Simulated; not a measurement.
System: 1T (CdI2-type) VSe₂. Method: LDA (plane waves, PAW).

Rigid layers of the crystal as relaxed at this level are moved apart or together:

```
run   k mesh  layer repeat (Å)  energy against free layers (meV/Å²)  gap on the mesh (eV)
---  -------  ----------------  -----------------------------------  --------------------
1    12×12×6               5.8                               -17.98                 0.000
2    12×12×6              5.95                               -18.60                 0.000
3    12×12×6               6.1                               -18.10                 0.000
4    12×12×6               6.3                               -16.35                 0.000
5    12×12×6               6.6                               -12.86                 0.000
6    12×12×6               7.1                                -7.38                 0.000
7    12×12×4               8.1                                -1.68                 0.000
8    12×12×4              10.1                                -0.03                 0.000
```

The lowest energy of these points lies at a layer repeat of 5.95 Å.

All runs are non-magnetic: no spin polarisation was tried, though density functionals often make VSe₂ layers ferromagnetic. Spin–orbit coupling is not included.

Note: the cell comes from a level without a dispersion term, which matters for the spacing of layers, chains or molecules.

The program is a code for electronic structure.
